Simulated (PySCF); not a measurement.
The aim was a calculation of CHF$_{3}$, triplet, at the geometry of the source list (a higher spin typed on purpose: for a closed-shell molecule this is an excited state) (for the triplet in this basis the highest filled SCF level lies above zero, so its values depend strongly on the basis, on diffuse functions most of all) with HF/STO-3G (PySCF).

PySCF was given this input:
```python
from pyscf import gto, scf

mol = gto.Mole()
mol.atom = '''
F 
C  1 1.328080
F  2 1.328033 1 108.402056
F  2 1.328141 3 108.405469 1 117.472967
H  2 1.103713 3 110.525529 1 -121.265141
'''
mol.basis = 'sto-3g'
mol.charge = 0
mol.verbose = 4
mol.build()

mf = scf.UHF(mol)
mf.kernel()
mf.analyze()
```

It wrote (shortened):

```
PySCF version 2.14.0

[INPUT] verbose = 4
[INPUT] num. atoms = 5
[INPUT] num. electrons = 34
[INPUT] charge = 0
[INPUT] spin (= nelec alpha-beta = 2S) = 0
[INPUT] symmetry False subgroup None
[INPUT] Mole.unit = angstrom
[INPUT] Symbol           X                Y                Z      unit          X                Y                Z       unit  Magmom
[...]
nuclear repulsion = 134.249357457222
number of shells = 13
number of NR pGTOs = 63
number of NR cGTOs = 21
basis = sto-3g
ecp = {}

******** <class 'pyscf.scf.uhf.UHF'> ********
method = UHF
initial guess = minao
damping factor = 0
level_shift factor = 0
DIIS = <class 'pyscf.scf.diis.CDIIS'>
diis_start_cycle = 1
diis_space = 8
diis_damp = 0
SCF conv_tol = 1e-09
SCF conv_tol_grad = None
SCF max_cycles = 50
direct_scf = True
direct_scf_tol = 1e-13
number electrons alpha = 17  beta = 17
Set gradient conv threshold to 3.16228e-05
init E= -331.846640369495
cycle= 1 E= -331.933693133514  delta_E= -0.0871  |g|= 0.463  |ddm|= 1.96
cycle= 2 E= -332.083000127171  delta_E= -0.149  |g|= 0.117  |ddm|= 0.731
cycle= 3 E= -332.091843412032  delta_E= -0.00884  |g|= 0.0264  |ddm|= 0.146
cycle= 4 E= -332.092815859671  delta_E= -0.000972  |g|= 0.00326  |ddm|= 0.0733
cycle= 5 E= -332.09282975991  delta_E= -1.39e-05  |g|= 0.000711  |ddm|= 0.00838
cycle= 6 E= -332.092830505496  delta_E= -7.46e-07  |g|= 0.00036  |ddm|= 0.00163
cycle= 7 E= -332.092830802887  delta_E= -2.97e-07  |g|= 9.76e-05  |ddm|= 0.00144
cycle= 8 E= -332.092830823745  delta_E= -2.09e-08  |g|= 1.95e-05  |ddm|= 0.000429
cycle= 9 E= -332.092830824399  delta_E= -6.55e-10  |g|= 5.18e-06  |ddm|= 6.25e-05
Extra cycle  E= -332.092830824433  delta_E= -3.32e-11  |g|= 3.04e-06  |ddm|= 9.41e-06
converged SCF energy = -332.092830824433  <S^2> = 8.3296925e-11  2S+1 = 1
**** SCF Summaries ****
Total Energy =                        -332.092830824432667
Nuclear Repulsion Energy =             134.249357457221691
One-electron Energy =                 -733.256177321647328
Two-electron Energy =                  266.913989039992998
Two-electron Coulomb Energy =          303.212124385481502
DFT Exchange-Correlation Energy =      -36.298135345488504
**** MO energy ****
                             alpha | beta                alpha | beta
[...]
To work with the spin densities directly, `use mulliken_meta_spin()` only printing them here.

 ** Mulliken spin pop alpha/beta on meta-lowdin orthogonal AOs **
 ** Mulliken Spin Density (per AO)  **
spin_pop of  0 F 1s        0.00000
spin_pop of  0 F 2s        0.00000
spin_pop of  0 F 2px      -0.00000
spin_pop of  0 F 2py       0.00000
spin_pop of  0 F 2pz       0.00000
spin_pop of  1 C 1s       -0.00000
spin_pop of  1 C 2s        0.00000
spin_pop of  1 C 2px       0.00000
spin_pop of  1 C 2py       0.00000
spin_pop of  1 C 2pz       0.00000
spin_pop of  2 F 1s        0.00000
spin_pop of  2 F 2s        0.00000
spin_pop of  2 F 2px      -0.00000
spin_pop of  2 F 2py       0.00000
spin_pop of  2 F 2pz      -0.00000
spin_pop of  3 F 1s        0.00000
spin_pop of  3 F 2s        0.00000
spin_pop of  3 F 2px      -0.00000
spin_pop of  3 F 2py      -0.00000
spin_pop of  3 F 2pz      -0.00000
spin_pop of  4 H 1s       -0.00001
 ** Mulliken Spin Density (per atom)  **
spin density of  0 F =     -0.00000
spin density of  1 C =      0.00001
spin density of  2 F =     -0.00000
spin density of  3 F =     -0.00000
spin density of  4 H =     -0.00001
 ** Mulliken pop alpha/beta on meta-lowdin orthogonal AOs **
 ** Mulliken pop       alpha | beta **
[...]
In total            17.00000 | 17.00000
 ** Mulliken atomic charges   ( Nelec_alpha | Nelec_beta ) **
charge of  0F =     -0.11679  (     4.55839      4.55839 )
charge of  1C =      0.33023  (     2.83489      2.83488 )
charge of  2F =     -0.11676  (     4.55838      4.55838 )
charge of  3F =     -0.11680  (     4.55840      4.55840 )
charge of  4H =      0.02012  (     0.48993      0.48994 )
Dipole moment(X, Y, Z, Debye):  0.38194, -0.87227, -0.52928
```

### Question
Find the mistake and give the fix.

### Answer
spin was left out for an open shell. The run ends without an error, but with the wrong result: -332.09283 Eh against -331.44054 Eh for the correct input (-409.3 kcal/mol). Signs: electrons (alpha, beta) 17, 17 in place of 18, 16; <S^2> 0.00 in place of 2.05. Mend: spin=2.
```diff
 mol.charge = 0
+mol.spin = 2
 mol.build()
```
